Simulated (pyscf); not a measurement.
PySCF, gas phase, ωB97X-D3(BJ)/def2-SVP geometries.

Estimate by transition-state theory the rate constant of H₂N–SiH(Cl)–Cl + H₂O -> H₂N–SiH(OH)–Cl + HCl (singlet surface; Cl–Si, H–O broken, O–Si, Cl–H formed) at 900 K, with ωB97M-D3(BJ)/def2-TZVP energies (ideal gas, 1 atm, RRHO with modes under 100 cm⁻¹ raised to 100, one conformer, R ln 2 for chiral ones without a mode under 150 cm⁻¹; no tunnelling).

The electronic barrier is 8.8 kcal/mol and the thermal terms add +35.2, so ΔG‡ = 44.0 kcal/mol. With k_BT/h = 1.88e+13 s⁻¹ and RT = 1.788 kcal/mol, and a volume of 1.23e-19 cm³ per molecule at 1 atm, k = 4.8e-17 cm³ molecule⁻¹ s⁻¹. Wigner's tunnelling factor for 283i cm⁻¹ would be 1.01. A shift of 1 kcal/mol in the barrier changes k by a factor 1.7. On the reactant side the descent ends in an adduct with a O–Si contact, 5.4 kcal/mol over the separated species and 4.3 kcal/mol under the saddle at ωB97X-D3(BJ)/def2-TZVP. On the product side the descent ends in a complex, 5.4 kcal/mol under the separated species and 16.0 kcal/mol under the saddle at ωB97X-D3(BJ)/def2-TZVP. What is counted as formed (O–Si) is already present as a longer contact in the reactant adduct; forming that adduct is a step of its own. This is the saddle that the search found; another between the same sides may lie lower.
